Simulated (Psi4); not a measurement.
**CCSD/cc-pVDZ run of C2H6Si (SMILES CC[SiH])**

Aim: the energy change on altering one bond length of C2H6Si at CCSD/cc-pVDZ, from 2 runs. The job is set up through an ASE script.

Program for the calculation: Psi4 1.11.

2 further runs of the same task are left out: 2 set aside as unsound or not needed.

## Step 1: The system as given

C2H6Si has 9 atoms, charge 0, and is taken as a singlet. As SMILES, `CC[SiH]`. The shape is that of a PBE0-D4/def2-TZVP optimisation. This is one conformer, not always the lowest.

Bond lengths: C1–C2 1.523 Å, C2–Si3 1.891 Å, C1–H4 1.094 Å, C1–H5 1.093 Å, C1–H6 1.092 Å, C2–H7 1.095 Å, C2–H8 1.111 Å, Si3–H9 1.532 Å. Some angles: C1–C2–Si3 121.0°, C1–C2–H7 111.7°, C1–C2–H8 109.8°, Si3–C2–H7 110.3°, Si3–C2–H8 97.9°, C2–C1–H4 112.0°, C2–C1–H5 111.1°, C2–C1–H6 111.0°, C2–Si3–H9 94.7°, H7–C2–H8 104.1°.

## Step 2: The energy at CCSD/cc-pVDZ

c2h6si.xyz

```xyz
9
C2H6Si
C     -0.593600     0.495600    -0.562700
C      0.423400    -0.563800    -0.158900
Si     1.475100    -0.358700     1.398700
H     -1.208900     0.173100    -1.407700
H     -0.098000     1.423000    -0.860500
H     -1.258400     0.736300     0.269500
H      1.051000    -0.864800    -1.004300
H     -0.103000    -1.497700     0.133400
H      0.401100     0.410600     2.175300
```

run_ase.py

```python
import numpy as np
from ase.calculators.psi4 import Psi4
from ase.io import read

a = read('c2h6si.xyz')
calc = Psi4(atoms=a, method='ccsd', basis='cc-pVDZ', memory='2200MB', num_threads=1, charge=0, multiplicity=1, label='psi4-calc')
calc.psi4.set_options({'puream': True, 'e_convergence': 1e-09, 'd_convergence': 1e-08, 'scf_type': 'pk', 'num_frozen_docc': 7})
a.calc = calc

print(f'energy: {a.get_potential_energy():.6f} eV')
```

On the command line:

```bash
python run_ase.py
```

psi4-calc.dat:

```text
=> Loading Basis Set <=

    Name: CC-PVDZ
    Role: ORBITAL
    Keyword: BASIS

         ---------------------------------------------------------
                                   SCF
                              RHF Reference
                        1 Threads,   2098 MiB Core
         ---------------------------------------------------------

  ==> Geometry <==

    Molecular point group: c1
    Full point group: C1

    Geometry (in Angstrom), charge = 0, multiplicity = 1:

       Center              X                  Y                   Z               Mass
    ------------   -----------------  -----------------  -----------------  -----------------
         C           -1.248513971108     0.676047200595    -1.075805912652    12.000000000000
         C           -0.231513971108    -0.383352799405    -0.672005912652    12.000000000000
         SI           0.820186028892    -0.178252799405     0.885594087348    27.976926534650
         H           -1.863813971108     0.353547200595    -1.920805912652     1.007825032230
         H           -0.752913971108     1.603447200595    -1.373605912652     1.007825032230
         H           -1.913313971108     0.916747200595    -0.243605912652     1.007825032230
         H            0.396086028892    -0.684352799405    -1.517405912652     1.007825032230
         H           -0.757913971108    -1.317252799405    -0.379705912652     1.007825032230
         H           -0.253813971108     0.591047200595     1.662194087348     1.007825032230

  Running in c1 symmetry.

  Rotational constants: A =      1.01408  B =      0.16833  C =      0.15381 [cm^-1]
  Rotational constants: A =  30401.27519  B =   5046.36018  C =   4611.11144 [MHz]
  Nuclear repulsion =   95.800476581944153

  Charge       = 0
  Multiplicity = 1
  Electrons    = 32
  Nalpha       = 16
  Nbeta        = 16

  ==> Algorithm <==

  SCF Algorithm Type is PK.
  DIIS enabled.
  MOM disabled.
  Fractional occupation disabled.
  Guess Type is SAD.
  Energy threshold   = 1.00e-09
  Density threshold  = 1.00e-08
  Integral threshold = 1.00e-12

  ==> Primary Basis <==

  Basis Set: CC-PVDZ
    Blend: CC-PVDZ
    Number of shells: 38
    Number of basis functions: 76
    Number of Cartesian functions: 79
    Spherical Harmonics?: true
    Max angular momentum: 2

  ==> Integral Setup <==

  Using in-core PK algorithm.
   Calculation information:
      Number of atoms:                   9
      Number of AO shells:              38
      Number of primitives:            124
      Number of atomic orbitals:        79
      Number of basis functions:        76

      Integral cutoff                 1.00e-12
      Number of threads:                 1

  Performing in-core PK
  Using 8564402 doubles for integral storage.
  We computed 274726 shell quartets total.
  Whereas there are 274911 unique shell quartets.

  ==> DiskJK: Disk-Based J/K Matrices <==

    J tasked:                  Yes
    K tasked:                  Yes
    wK tasked:                  No
    Memory [MiB]:             1573
    Schwarz Cutoff:          1E-12

  Minimum eigenvalue in the overlap matrix is 6.6328202574E-03.
  Reciprocal condition number of the overlap matrix is 1.1662899262E-03.
    Using symmetric orthogonalization.

  ==> Pre-Iterations <==

  SCF Guess: Superposition of Atomic Densities via on-the-fly atomic UHF (no occupation information).

   -------------------------
    Irrep   Nso     Nmo
   -------------------------
     A         76      76
   -------------------------
    Total      76      76
   -------------------------

  ==> Iterations <==

                        Total Energy        Delta E     RMS |[F,P]|

   @RHF iter SAD:  -367.38004764645467   -3.67380e+02   0.00000e+00
   @RHF iter   1:  -368.00718507851479   -6.27137e-01   4.78154e-03 DIIS/ADIIS
   @RHF iter   2:  -368.08016546912035   -7.29804e-02   2.27641e-03 DIIS/ADIIS
   @RHF iter   3:  -368.09703609567282   -1.68706e-02   4.54199e-04 DIIS/ADIIS
   @RHF iter   4:  -368.09840412976394   -1.36803e-03   7.87126e-05 DIIS
   @RHF iter   5:  -368.09844692950730   -4.27997e-05   2.50079e-05 DIIS
   @RHF iter   6:  -368.09845181224591   -4.88274e-06   6.82836e-06 DIIS
   @RHF iter   7:  -368.09845239228150   -5.80036e-07   2.49380e-06 DIIS
   @RHF iter   8:  -368.09845253676019   -1.44479e-07   1.01663e-06 DIIS
   @RHF iter   9:  -368.09845256951905   -3.27589e-08   3.92298e-07 DIIS
   @RHF iter  10:  -368.09845257435870   -4.83965e-09   1.23662e-07 DIIS
   @RHF iter  11:  -368.09845257477451   -4.15810e-10   3.98359e-08 DIIS
   @RHF iter  12:  -368.09845257481243   -3.79146e-11   1.23089e-08 DIIS
   @RHF iter  13:  -368.09845257481578   -3.35376e-12   2.48549e-09 DIIS
  Energy and wave function converged.

  ==> Post-Iterations <==

    Orbital Energies [Eh]
    ---------------------

    Doubly Occupied:

       1A    -68.786413     2A    -11.227556     3A    -11.219444
       4A     -6.132196     5A     -4.235861     6A     -4.233855
       7A     -4.232508     8A     -1.024806     9A     -0.851399
      10A     -0.648362    11A     -0.601281    12A     -0.555196
      13A     -0.520209    14A     -0.493201    15A     -0.418935
      16A     -0.314594

    Virtual:

      17A      0.032760    18A      0.157212    19A      0.194914
      20A      0.223690    21A      0.240902    22A      0.243884
      23A      0.276821    24A      0.286344    25A      0.367931
      26A      0.437348    27A      0.477689    28A      0.502830
      29A      0.521001    30A      0.523341    31A      0.543424
      32A      0.562187    33A      0.613910    34A      0.643589
      35A      0.677044    36A      0.705857    37A      0.821969
      38A      0.837906    39A      0.865971    40A      0.887247
      41A      0.890607    42A      0.904789    43A      0.912805
      44A      0.942743    45A      0.977233    46A      1.092935
      47A      1.214405    48A      1.256829    49A      1.327912
      50A      1.460070    51A      1.560552    52A      1.619400
      53A      1.692104    54A      1.694532    55A      1.726506
      56A      1.841214    57A      1.863839    58A      1.894584
      59A      1.915651    60A      1.946544    61A      1.974256
      62A      1.982556    63A      1.997986    64A      2.091654
      65A      2.180893    66A      2.244568    67A      2.298922
      68A      2.333548    69A      2.429959    70A      2.524276
      71A      2.552812    72A      2.759183    73A      2.793890
      74A      2.846454    75A      2.877204    76A      2.949582

    Final Occupation by Irrep:
              A
    DOCC [    16 ]
    NA   [    16 ]
    NB   [    16 ]

  @RHF Final Energy:  -368.09845257481578

   => Energetics <=

    Nuclear Repulsion Energy =             95.8004765819441531
    One-Electron Energy =                -696.8062276551728473
    Two-Electron Energy =                 232.9072984984128993
    Total Energy =                       -368.0984525748157807

Computation Completed

Properties will be evaluated at   0.000000,   0.000000,   0.000000 [a0]

Properties computed using the SCF density matrix

 Multipole Moments:

 ------------------------------------------------------------------------------------
     Multipole            Electronic (a.u.)      Nuclear  (a.u.)        Total (a.u.)
 ------------------------------------------------------------------------------------

 L = 1.  Multiply by 2.5417464519 to convert [e a0] to [Debye]
 Dipole X            :          4.4884716           -4.8060404           -0.3175688
 Dipole Y            :         -1.3492527            1.3678035            0.0185508
 Dipole Z            :          3.1742707           -3.5177048           -0.3434341
 Magnitude           :                                                    0.4681250

 ------------------------------------------------------------------------------------

	total time  =          2 seconds =       0.03 minutes
 MINTS: Wrapper to libmints.

   Calculation information:
      Number of threads:                 1
      Number of atoms:                   9
      Number of AO shells:              38
      Number of SO shells:              38
      Number of primitives:            124
      Number of atomic orbitals:        79
      Number of basis functions:        76

      Number of irreps:                  1
      Integral cutoff                 1.00e-12
      Number of functions per irrep: [  76 ]

 OEINTS: Overlap, kinetic, potential, dipole, and quadrupole integrals
         stored in file 35.

      Computing two-electron integrals...done
      Computed 4252912 non-zero two-electron integrals.
        Stored in file 33.

	Wfn Parameters:
	--------------------
	Wavefunction         = CCSD
	Number of irreps     = 1
	Number of MOs        = 76
	Number of active MOs = 69
	AO-Basis             = NONE
	Semicanonical        = false
	Reference            = RHF
	Print Level          = 1

	IRREP	# MOs	# FZDC	# DOCC	# SOCC	# VIRT	# FZVR
	-----	-----	------	------	------	------	------
	 A	   76	    7	    9	    0	    60	    0
	Transforming integrals...
	IWL integrals will be deleted.
	(OO|OO)...
	Presorting SO-basis two-electron integrals.
	Sorting File: SO Ints (nn|nn) nbuckets = 1
	Constructing frozen core operators
	Starting first half-transformation.
	Sorting half-transformed integrals.
	First half integral transformation complete.
	Starting second half-transformation.
	Two-electron integral transformation complete.
	(OO|OV)...
	Starting second half-transformation.
	Two-electron integral transformation complete.
	(OO|VV)...
	Starting second half-transformation.
	Two-electron integral transformation complete.
	(OV|OO)...
	Starting first half-transformation.
	Sorting half-transformed integrals.
	First half integral transformation complete.
	Starting second half-transformation.
	Two-electron integral transformation complete.
	(OV|OV)...
	Starting second half-transformation.
	Two-electron integral transformation complete.
	(OV|VV)...
	Starting second half-transformation.
	Two-electron integral transformation complete.
	(VV|OO)...
	Starting first half-transformation.
	Sorting half-transformed integrals.
	First half integral transformation complete.
	Starting second half-transformation.
	Two-electron integral transformation complete.
	(VV|OV)...
	Starting second half-transformation.
	Two-electron integral transformation complete.
	(VV|VV)...
	Starting second half-transformation.
	Two-electron integral transformation complete.
	Frozen core energy     =   -408.50020852919613

	Size of irrep 0 of <ab|cd> integrals:     12.960 (MW) /    103.680 (MB)
	Total:                                    12.960 (MW) /    103.680 (MB)

	Size of irrep 0 of <ia|bc> integrals:      1.944 (MW) /     15.552 (MB)
	Total:                                     1.944 (MW) /     15.552 (MB)

	Size of irrep 0 of tijab amplitudes:       0.292 (MW) /      2.333 (MB)
	Total:                                     0.292 (MW) /      2.333 (MB)

	Nuclear Rep. energy          =     95.80047658194415
	SCF energy                   =   -368.09845257481578
	One-electron energy          =    -99.94147541191317
	Two-electron energy          =     44.54275478434946
	Reference energy             =   -368.09845257481572

	total time  =          2 seconds =       0.03 minutes
            **************************
            *                        *
            *        CCENERGY        *
            *                        *
            **************************

    Nuclear Rep. energy (wfn)     =   95.800476581944153
    SCF energy          (wfn)     = -368.098452574815781
    Reference energy    (file100) = -368.098452574815724

    Input parameters:
    -----------------
    Wave function   =     CCSD
    Reference wfn   =     RHF
    Brueckner       =     No
    Memory (Mbytes) =     2200.0
    Maxiter         =     50
    R_Convergence   =     1.0e-07
    E_Convergence   =     1.0e-09
    Restart         =     Yes
    DIIS            =     Yes
    AO Basis        =     NONE
    ABCD            =     NEW
    Cache Level     =     2
    Cache Type      =     LOW
    Print Level     =     1
    Num. of threads =     1
    # Amps to Print =     10
    Print MP2 Amps? =     No
    Analyze T2 Amps =     No
    Print Pair Ener =     No
    Local CC        =     No
    SCS-MP2         =     False
    SCSN-MP2        =     False
    SCS-CCSD        =     False

MP2 correlation energy -0.3761424617007414
                Solving CC Amplitude Equations
                ------------------------------
  Iter             Energy              RMS        T1Diag      D1Diag    New D1Diag    D2Diag
  ----     ---------------------    ---------   ----------  ----------  ----------   --------
     0        -0.376142461700741    0.000e+00    0.000000    0.000000    0.000000    0.142443
     1        -0.411597261868132    7.400e-02    0.006858    0.015005    0.015005    0.180876
     2        -0.427097836187566    2.840e-02    0.009015    0.022833    0.022833    0.204842
     3        -0.428203852452263    9.563e-03    0.010124    0.026585    0.026585    0.212555
     4        -0.428202714362936    4.097e-03    0.010449    0.028311    0.028311    0.216540
     5        -0.428221563014526    1.346e-03    0.010536    0.028780    0.028780    0.217614
     6        -0.428200663890831    4.984e-04    0.010542    0.028884    0.028884    0.217860
     7        -0.428197384077922    1.630e-04    0.010534    0.028881    0.028881    0.217918
     8        -0.428198810662186    6.084e-05    0.010531    0.028873    0.028873    0.217935
     9        -0.428198422284351    2.367e-05    0.010529    0.028867    0.028867    0.217938
    10        -0.428198402519187    1.151e-05    0.010528    0.028863    0.028863    0.217939
    11        -0.428198594940768    5.943e-06    0.010527    0.028862    0.028862    0.217939
    12        -0.428198702354466    3.529e-06    0.010527    0.028862    0.028862    0.217939
    13        -0.428198794507163    1.684e-06    0.010528    0.028862    0.028862    0.217939
    14        -0.428198792634741    6.240e-07    0.010528    0.028863    0.028863    0.217939
    15        -0.428198786901629    2.371e-07    0.010528    0.028863    0.028863    0.217939
    16        -0.428198785771950    1.095e-07    0.010528    0.028863    0.028863    0.217939
    17        -0.428198786797606    5.043e-08    0.010528    0.028863    0.028863    0.217939
    18        -0.428198788242079    2.231e-08    0.010528    0.028863    0.028863    0.217940
    19        -0.428198788719275    9.181e-09    0.010528    0.028863    0.028863    0.217940
    20        -0.428198788662312    3.828e-09    0.010528    0.028863    0.028863    0.217940

    Iterations converged.

    Largest TIA Amplitudes:
              8   3        -0.0153023945
              7   1         0.0120855264
              6   0         0.0099616012
              2   3        -0.0088989780
              8   5         0.0080684684
              8   8        -0.0077538163
              7  29        -0.0074318820
              3   0        -0.0071680121
              5   0         0.0065237519
              7   2        -0.0064613957

    Largest TIjAb Amplitudes:
      8   8   0   0        -0.0988488256
      8   8   1   1        -0.0484502690
      8   8  12  12        -0.0374336257
      8   8   0  14         0.0337125603
      8   8  14   0         0.0337125603
      2   8   0   0        -0.0316568158
      8   2   0   0        -0.0316568158
      2   2   0   0        -0.0265781686
      4   8   0   0         0.0260347516
      8   4   0   0         0.0260347516

    SCF energy       (wfn)                    = -368.098452574815781
    Reference energy (file100)                = -368.098452574815724

    Opposite-spin MP2 correlation energy      =   -0.298178530020049
    Same-spin MP2 correlation energy          =   -0.077963931680692
    Singles MP2 correlation energy            =   -0.000000000000000
    MP2 correlation energy                    =   -0.376142461700741
      * MP2 total energy                      = -368.474595036516462

    Opposite-spin CCSD correlation energy     =   -0.354120425639048
    Same-spin CCSD correlation energy         =   -0.074078363023264
    Singles CCSD correlation energy           =    0.000000000000000
    CCSD correlation energy                   =   -0.428198788662312
      * CCSD total energy                     = -368.526651363478038
```

On the terminal:

```text
energy: -10028.120971 eV
```

Wall time 16 s (1 thread of Intel Xeon Platinum 8488C (Sapphire Rapids), shared host); peak memory 0.46 GiB.

(Part 1 of 2 ends here.)
